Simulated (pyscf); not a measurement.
This saddle point was located with ωB97X-D3(BJ)/def2-SVP in PySCF.

```xyz
14

O     -0.7828     0.3102     1.4831
Zr    -1.7761    -0.2176    -0.0278
O      0.3269    -0.7291    -0.4623
O     -3.4038     0.7979    -0.1527
Cl    -2.4570    -2.4968    -0.3113
H      0.5078     0.1003     1.7558
H      0.7823    -0.9855    -1.2724
H     -4.2129     1.3042    -0.2147
O     -0.5944     1.3990    -0.9903
Si     0.7766     0.9407     0.1408
H     -0.9197     2.3014    -0.8676
H      1.4329     0.1417     1.5440
H      0.7669     2.2386     0.8789
H      2.0513     0.9926    -0.6405
```

Surface: singlet, charge 0. Lowest wavenumbers (cm⁻¹): 1155i, 67, 102, 130, 145.

Problem. Name the species on either side of this saddle.

Solution. HO–Zr(OH)(OH)–Cl + HO–SiH₃ <-> HO–SiH₂–O–Zr(OH)(OH)–Cl + H₂, a four-centre exchange read from left to right: H–O, H–Si broken and O–Si, H–H formed. At ωB97M-D3(BJ)/def2-TZVP it lies +145.7 kJ/mol from the left side and +250.5 kJ/mol from the right (each side as separated species at their lowest minima found). On the reactant side the descent ends in an adduct with a O–Zr, O–Si contact (not fully relaxed), 64.2 kJ/mol under the separated species and 181.8 kJ/mol under the saddle at ωB97X-D3(BJ)/def2-TZVP. On the product side the descent ends in an adduct with an O–Zr contact within the zirconium product (not fully relaxed), 3.2 kJ/mol under the separated species and 250.3 kJ/mol under the saddle at ωB97X-D3(BJ)/def2-TZVP. At ωB97X-D3(BJ)/def2-TZVP the barrier from the zero used here is 117.6 kJ/mol. HO–SiH₂–O–Zr(OH)(OH)–Cl is closed into a ring by a dative contact from the silanol O to Zr, which also brings Si near Zr without a bond between them. This is the saddle that the search found; another between the same sides may lie lower. Elements past Kr carry the def2 core potentials, without spin-orbit coupling.
